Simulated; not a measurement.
An input:

```yaml
crystal:
  lattice:
    - [3.4286199388, 0.0, 0.0]
    - [-1.7143099695, 2.9692719669, 0.0]
    - [0.0, 0.0, 11.1978727203]
  atoms:
    - { symbol: Cm, position: [0.0, 0.0, 0.0], spin: 7.0 }
    - { symbol: Cm, position: [0.0, 0.0, 0.5], spin: 7.0 }
    - { symbol: Cm, position: [0.3333333333, 0.6666666667, 0.25], spin: 7.0 }
    - { symbol: Cm, position: [0.6666666667, 0.3333333333, 0.75], spin: 7.0 }
hamiltonian:
  xc: pbesol
  pseudopotentials:
    kind: paw
    paw:
      Cm: "pseudopotentials/Cm.paw"
basis:
  ecutwfc: 420
  fft_grid_basis: typed
kpoints:
  mp_grid: { grid: [11, 11, 3], shift: [0, 0, 0] }
magnetization:
  spin_polarized: true
scf:
  occupations: { method: fermi_dirac, width: 0.05 }
relax:
  max_steps: 60
  f_tol: 0.01
  cell: { fix: [volume] }
```

Terminal output

```
Warning: the record states the generating functional pbe (its physics header spells it `PBE`), which answers neither for hamiltonian.xc's functional nor for the pbesol family's — results may be inconsistent (PPs are generated against a specific XC)
Engine: dft, x86_64-unknown-linux-gnu
Pseudopotentials: kind: paw
Pseudopotential: Cm, paw, valence charge 18, recommended cutoff 420 eV (normal) 
Functional definition: PBEsol
  exchange = pbesol_x
  correlation = pbesol_c
Crystal: 4 atoms, lattice volume = 114.000 Å³
Basis set: ecut = 420 eV, 2209 PW (Γ), exchange–correlation on 48×48×150 points (8 copies of the dense FFT grid, shifted against one another)
Bands: 60, of which v1, the nominal top of the filled ones, is band 36 counted from 1 (35 counted from 0)
Symmetry: 24 space group operations
Space group: P63/mmc (ITA 194), of the structure as read, at distance tolerance 4.8e-5 Å
Magnetic group: BNS 194.263 (UNI 1493), of the structure as read, at distance tolerance 4.8e-5 Å
k-points: 32 of 363
Non-local potential: Cm, projectors of the file, l = 0: 3, l = 1: 2, l = 2: 2, l = 3: 3
PAW form: soft (Blöchl's): semilocal exchange-correlation on the pseudo side does not see the compensation charge
PAW frozen core: Cm, regenerated for the run's functional, and the local potential with it (the file was generated under x = pbe(κ = 0.804, μ = 0.2195149727645171), c = pbe(β = 0.06672455060314922))
PAW one-centre angular grid: Cm, 590 points (default); XC on 64 Gauss nodes
Initial density: superposition of atomic densities (chi_scale 0.1, normalization cell)
Starting moments: Σ|m| = 28 μB on 4 of 4 sites
Initial wavefunctions: pseudopotential atomic-orbital guess
Functional: x = pbesol(κ = 0.804, μ = 0.12345679012345678), c = pbesol(β = 0.046)
iter 1 solved again at ethr=1.18e-3 eV; its pass at ethr=3.10e-3 eV (dr2=8.48e-1 eV) is discarded
SCF iter   1: F=—  HF=-63975.168399 eV  |F-HF|=—  |Δ(HF+E_count)|=         —  Δρ=2.30e-2 (↑2.30e-2 ↓6.95e-3)  dr2=8.50e-1  dr2_m=1.23e-1  M=27.690 μB ∫|m|=27.690 μB  β_m=0.30  ethr=1.18e-3  ⟨swp⟩=1.2  Hψ=15584  notcnv=0
Mixer restart at iter 1: flushing history
spin=Collinear: Kerker preconditioning applied to the charge; magnetization (m = ρ↑ − ρ↓) channel mixes plain (no charge-response kernel on spin).
SCF iter   2: F=—  HF=-63975.014115 eV  |F-HF|=—  |Δ(HF+E_count)|=   1.54e-1  Δρ=1.40e-2 (↑1.40e-2 ↓5.38e-3)  dr2=3.94e-1  dr2_m=4.02e-2  M=27.739 μB ∫|m|=27.739 μB  β_m=0.56  ethr=1.18e-3  ⟨swp⟩=2.0  Hψ=5232  notcnv=0
SCF iter   3: F=—  HF=-63974.844710 eV  |F-HF|=—  |Δ(HF+E_count)|=   1.69e-1  Δρ=1.84e-3 (↑1.72e-3 ↓1.84e-3)  dr2=1.74e-2  dr2_m=4.89e-4  M=27.784 μB ∫|m|=27.784 μB  β_m=0.68  ethr=5.47e-4  ⟨swp⟩=2.5  Hψ=7157  notcnv=0  defer=51
SCF iter   4: F=—  HF=-63974.849256 eV  |F-HF|=—  |Δ(HF+E_count)|=   4.55e-3  Δρ=1.40e-3 (↑1.40e-3 ↓1.29e-3)  dr2=4.93e-3  dr2_m=7.50e-5  M=27.741 μB ∫|m|=27.741 μB  β_m=0.84  ethr=2.42e-5  ⟨swp⟩=2.5  Hψ=7177  notcnv=0  defer=118
...
WARN: an SCF from antiferromagnetic starting moments (-7.00, -7.00, 7.00, 7.00 Bohr magnetons, atom by atom) was not made, by what the run has read of turns of its moments that order reads lower: the deck asks for what bars it, or types moments that do (magnetization.spin_polarized, in the input reference, names some of the keys), or the run goes by scf.lower_state_search: light, the default, which as a rule tries one only behind a close that has lost an order of both signs, or on which an open d or half-filled 4f shell of a PAW file has lost a moment that was set nearer to Hund's than to what is left; or, under a Hubbard U, one that names an f shell that the input leaves bare beside given moments, or a larger moment for a shell of low spin that is given one. standard, with a start from the atoms, tries one behind each close (in a relaxation, ahead of its steps or at their end). To set out from that order, type those moments (crystal.atoms[].spin; where shells were raised to Hund's moment, beside crystal.symmetry.detect: false) under scf.lower_state_search: light. The bands of the close that named these starting moments, or of the one ahead of a search that led to it (under cold or Methfessel-Paxton smearing those of the Gaussian ahead of it) read a cost of -183.81 meV for the turn to them, carried on from a small turn
SCF converged after 7 iterations
Magnetization: 27.6007 μB (49.8004 up, 22.1996 down)
Absolute magnetization: 27.6007 μB (∫|ρ↑−ρ↓|)
Spin contamination: 0.1648 ħ² per cell (⟨S²⟩ above its minimum at these occupations)
Per-site moments (μB) at R_I (Å): [(6.714835835785487, 1.4105248633454568), (6.714835835785494, 1.4105248633454568), (6.736734012992651, 1.4105248633454568), (6.7367340129926525, 1.4105248633454568)]
Free energy (F): -63974.871676 eV
Harris-Foulkes:  -63974.871676 eV  (|F-HF|=7.28e-12)
Internal energy: -63974.806993 eV  (E = F + TS)
E sigma→0 (E₀):  -63974.839335 eV
Entropy (-TS):   -0.064683 eV (-16.171 meV/atom)
Fermi energy:    16.401427 eV
--- Per-component energies (eV) ---
  E_band       = 206.803064
  E_kinetic    = 1436.845299
  E_local      = -6720.081895  (includes V_loc(G=0)·N_el)
  E_nonlocal   = 3136.684906
  E_hartree    = 2519.548032
  E_xc         = -701.307971
  E_vxc        = -770.168098  (∫ρ·V_xc dr)
  E_paw        = -54824.734086  (= ΣΔE_a)
  E_vpaw       = -1915.573151  (= ΣTr[D̂ρ^β])
  E_aug_tail   = 0.000006  (compensation charges beyond the density's cutoff)
  E_ewald      = -8822.767839
  E_core_change = 1.006554  (= ΣΔE_core)
  E_smearing   = -0.064683  (= −TS)
  E_closure    = -0.000000  (closes the sum)
  Σ components = -63974.871676   (vs F -63974.871676, Δ=0.00e0)
--- Forces (eV/Å), atoms counted from 1 ---
  atom   1  Cm    -0.00000000     0.00000000     0.00000000
  atom   2  Cm    -0.00000000     0.00000000     0.00000000
  atom   3  Cm     0.00000000     0.00000000     0.00000000
  atom   4  Cm    -0.00000000     0.00000000     0.00000000
  max |Σ_I F_I| component: 6.94e-18 eV/Å
--- Stress (GPa, compression-positive) ---
       -1.167462       0.000000      -0.000000
        0.000000      -1.167462       0.000000
       -0.000000       0.000000      -1.134085
  P = ⅓ Tr σ = -1.1563 GPa (-11.563 kbar)
--- Relaxed structure (2 steps of the walk, 2 accepted, 1 SCFs on fresh bases) ---
  F+E_penalty+E_count = -63974.87167585 eV   max|allowed force component| = 6.361e-18 eV/Å   (the final SCF, on the basis selected at the relaxed cell)
  cell:  # Å, volume = 114.0000 Å³
    - [3.4378697750702427, 5.789074352089683e-11, 0.0]
    - [-1.7189348875852564, 2.977282560084579, 0.0]
    - [0.0, 0.0, 11.137696417264488]
  atoms:
    - { symbol: Cm, position: [-3.1820151335382335e-34, -4.4254819568958377e-35, 0.0] }
    - { symbol: Cm, position: [-3.2355817294933213e-34, -4.560611176962203e-35, 0.49999999999999994] }
    - { symbol: Cm, position: [0.33333333333333337, 0.6666666666666669, 0.24999999999999997] }
    - { symbol: Cm, position: [0.6666666666666667, 0.33333333333333337, 0.7499999999999999] }
```

With an open f shell the SCF can settle in more than one state.

The PBEsol relaxation behind this (4 atoms in its input) needed 23 s of wall time on 4 threads (processor not recorded). The program was a development build.
